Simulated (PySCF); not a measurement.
# triplet H3O+ at 6 levels

We compute a comparison of 6 runs (UHF/3-21G, UB3LYP/6-31G*, U-wB97M-V/aug-cc-pVTZ, U-wB97X/aug-cc-pVTZ, UB2PLYP/aug-cc-pVTZ, USCS-MP2/aug-cc-pVTZ) of triplet H3O+. Input form: a Python script.

The calculation is run with PySCF 2.14.0.

2 further runs of the same task are left out: 2 set aside as unsound or not needed.

### 1 The system as given

The species is H3O+ (4 atoms), meant as a triplet with charge +1. As SMILES of the parent species, `[OH3+]`. Geometry: relaxed at GFN2-xTB. That shape belongs to the parent species and isn't relaxed for this state.

Bond lengths: O1–H2 0.983 Å, O1–H3 0.983 Å, O1–H4 0.984 Å. Angles: H2–O1–H3 112.0°, H2–O1–H4 112.0°, H3–O1–H4 112.0°.

### 2 A single-point energy at UHF/3-21G (run 1)

The input, input.py:

```python
from pyscf import gto

mol = gto.M(
    atom=[
    ('O', (0.196050, -0.061020, -0.056900)),
    ('H', (0.214230, 0.919440, 0.016470)),
    ('H', (-0.413410, -0.366620, -0.765680)),
    ('H', (0.003130, -0.491800, 0.806120)),
],
    max_memory=1860,
    verbose=4,
    basis='3-21g',
    charge=1,
    spin=2,
)

mf = mol.UHF()
mf.conv_tol = 1e-10
mf.kernel()
if not mf.converged:
    mf = mf.newton().run(mf.mo_coeff, mf.mo_occ)

e_final = mf.e_tot
print(f'total energy: {e_final:.8f} hartree')
```

The run is started by

```
$ OMP_NUM_THREADS=1 python input.py
```

The program printed:

```text
PySCF version 2.14.0

[... 39 lines left out ...]
WARN: HOMO 0.0940057849423646 >= LUMO -0.528795948102136
[... 5 lines left out ...]
WARN: HOMO -0.500760587838305 >= LUMO -0.553957229119852
[... 42 lines left out ...]
converged SCF energy = -75.4889092679747  <S^2> = 2.0013179  2S+1 = 3.0008785
total energy: -75.48890927 hartree
```

Run time: 0.56 s. Hardware: 1 thread of Arm Neoverse V2, shared host; peak memory 0.12 GiB.

### 3 A single-point energy at UB3LYP/6-31G(d) (spherical functions) (run 2)

The input, job.py:

```python
from pyscf import gto, dft

mol = gto.M(
    atom='''
O      0.370481    -0.115311    -0.107525
H      0.404836     1.737490     0.031124
H     -0.781232    -0.692811    -1.446925
H      0.005915    -0.929367     1.523346
''',
    basis='6-31g*',
    unit='bohr',
    verbose=3,
    spin=2,
    max_memory=1860,
    charge=1,
)

mf = dft.UKS(mol)
mf.xc = 'b3lyp'
mf.conv_tol = 1e-10
mf.grids.level = 5
mf.kernel()
if not mf.converged:
    mf = mf.newton().run(mf.mo_coeff, mf.mo_occ)

etot = mf.e_tot
print(f'total energy: {etot:.8f} hartree')
```

The run is started by

```
$ OMP_NUM_THREADS=1 python job.py
```

The program printed:

```text
WARN: HOMO -0.0177229596553401 >= LUMO -0.477551782658399

WARN: HOMO -0.425372331291709 >= LUMO -0.819883534194897

WARN: HOMO -0.402506377245241 >= LUMO -0.730510681254414

WARN: HOMO -0.398579104464464 >= LUMO -0.724166700203132

WARN: HOMO -0.399020484411316 >= LUMO -0.724029323231994

WARN: HOMO -0.399024812028742 >= LUMO -0.724063232791777

WARN: HOMO -0.399024503575453 >= LUMO -0.724061477549737

WARN: HOMO -0.399024498790094 >= LUMO -0.724061066510289

WARN: HOMO -0.399024506429436 >= LUMO -0.72406121826286

converged SCF energy = -76.2827301453912  <S^2> = 2.001025  2S+1 = 3.0006833
total energy: -76.28273015 hartree
```

Run time: 2.2 s. Hardware: 1 thread of Arm Neoverse V2, shared host; peak memory 0.19 GiB.

### 4 A single-point energy at U-wB97M-V/aug-cc-pVTZ (run 3)

The input, input.py:

```python
from pyscf import gto, dft

system = gto.M(
    atom=[
    ('O', (0.196050, -0.061020, -0.056900)),
    ('H', (0.214230, 0.919440, 0.016470)),
    ('H', (-0.413410, -0.366620, -0.765680)),
    ('H', (0.003130, -0.491800, 0.806120)),
],
    charge=1,
    basis='aug-cc-pvtz',
    max_memory=1860,
    spin=2,
    verbose=3,
)

ks = dft.UKS(system)
ks.xc = 'wb97m-v'
ks.conv_tol = 1e-10
ks.grids.level = 5
ks.nlcgrids.level = 1
ks.kernel()
if not ks.converged:
    ks = ks.newton().run(ks.mo_coeff, ks.mo_occ)

energy = ks.e_tot
print('Final energy', energy)
```

The run is started by

```
$ OMP_NUM_THREADS=1 python input.py
```

The program printed:

```text
WARN: HOMO -0.0298788480712169 >= LUMO -0.511354229603906

WARN: HOMO -0.514170408809516 >= LUMO -0.870958839443437

WARN: HOMO -0.485540064817805 >= LUMO -0.673655311369865

WARN: HOMO -0.485066139214535 >= LUMO -0.622491451839823

WARN: HOMO -0.485559271190201 >= LUMO -0.617712932634442

WARN: HOMO -0.485267931833732 >= LUMO -0.616662248733432

WARN: HOMO -0.485240609592033 >= LUMO -0.616320728890466

WARN: HOMO -0.485259440822077 >= LUMO -0.616295147182138

WARN: HOMO -0.485260810519318 >= LUMO -0.616307913244986

WARN: HOMO -0.485261778624274 >= LUMO -0.616310274740547

WARN: HOMO -0.4852621803131 >= LUMO -0.616310487567594

WARN: HOMO -0.485262123497147 >= LUMO -0.616310443455165

converged SCF energy = -76.2962453961297  <S^2> = 2.0012508  2S+1 = 3.0008337
Final energy -76.2962453961297
```

Wall time 55 s (1 thread of Arm Neoverse V2, shared host); peak memory 0.65 GiB.

Runs 4 to 5 aren't shown in full; the table further down has their settings and results.

### 5 A single-point energy at USCS-MP2/aug-cc-pVTZ (run 6)

The input, run.py:

```python
from pyscf import gto, scf, mp

mol = gto.Mole()
mol.atom = 'O 0.196050 -0.061020 -0.056900; H 0.214230 0.919440 0.016470; H -0.413410 -0.366620 -0.765680; H 0.003130 -0.491800 0.806120'
mol.charge = 1
mol.max_memory = 1860
mol.verbose = 4
mol.basis = 'aug-cc-pvtz'
mol.spin = 2
mol.build()

mf = scf.UHF(mol)
mf.conv_tol = 1e-10
mf.kernel()
if not mf.converged:
    mf = mf.newton().run(mf.mo_coeff, mf.mo_occ)

pt = mp.MP2(mf, frozen=1).run()
etot = mf.e_tot + 1.2 * pt.e_corr_os + pt.e_corr_ss / 3
print(f'total energy: {etot:.8f} hartree')
```

The run is started by

```
$ OMP_NUM_THREADS=1 python run.py
```

The program printed:

```text
PySCF version 2.14.0

[... 39 lines left out ...]
WARN: HOMO -0.00451182826423846 >= LUMO -0.543528210720158
[... 5 lines left out ...]
WARN: HOMO -0.48274205280941 >= LUMO -0.726366044337627
[... 5 lines left out ...]
WARN: HOMO -0.467641571061087 >= LUMO -0.493612052815067
[... 42 lines left out ...]
converged SCF energy = -75.9627261656265  <S^2> = 2.0043786  2S+1 = 3.0029176
[... 1 line left out ...]
******** <class 'pyscf.mp.ump2.UMP2'> ********
nocc = (np.int64(5), np.int64(3)), nmo = (114, 114)
frozen orbitals 1
E(UMP2) = -76.181858171584  E_corr = -0.219132005957539
E(SCS-UMP2) = -76.1791631119031  E_corr = -0.216436946276651
E_corr(same-spin) = -0.0536786086989177
E_corr(oppo-spin) = -0.165453397258621
total energy: -76.17916311 hartree
```

It took 4.8 s on 1 thread of Arm Neoverse V2, shared host; peak memory 0.31 GiB.

### 6 All runs side by side

| run | level | integration grid | nlc grid | energy (Eh) | HOMO energy (eV) | ⟨S²⟩ | wall time |
| --- | --- | --- | --- | --- | --- | --- | --- |
| 1 | UHF/3-21G | – | – | -75.488909 | -12.62 | 2.001 | 0.56 s |
| 2 | UB3LYP/6-31G* (spherical functions) | 5 | – | -76.282730 | -10.86 | 2.001 | 2.2 s |
| 3 | U-wB97M-V/aug-cc-pVTZ | 5 | 1 | -76.296245 | -13.20 | 2.001 | 55 s |
| 4 | U-wB97X/aug-cc-pVTZ | 5 | – | -76.299519 | -13.04 | 2.002 | 21 s |
| 5 | UB2PLYP/aug-cc-pVTZ | 5 | – | -76.281175 | -11.95 | 2.002 | 16 s |
| 6 | USCS-MP2/aug-cc-pVTZ | – | – | -76.179163 | -13.00 | 2.004 | 4.8 s |

### 7 What came out

```
                                                         quantity         value
                                              run 6: total energy  -76.17916 Eh
run 6: HOMO energy (Hartree–Fock orbitals) (highest over α and β)     -13.00 eV
 run 6: LUMO energy (Hartree–Fock orbitals) (lowest over α and β)     -11.99 eV
                run 6: correlation energy (1 core orbital frozen)    -216.4 mEh
                         run 6: ⟨S²⟩ of the reference determinant         2.004
```

In words: Totals of different functionals can't be ranked against each other. All runs together took 100 s, the longest 55 s.
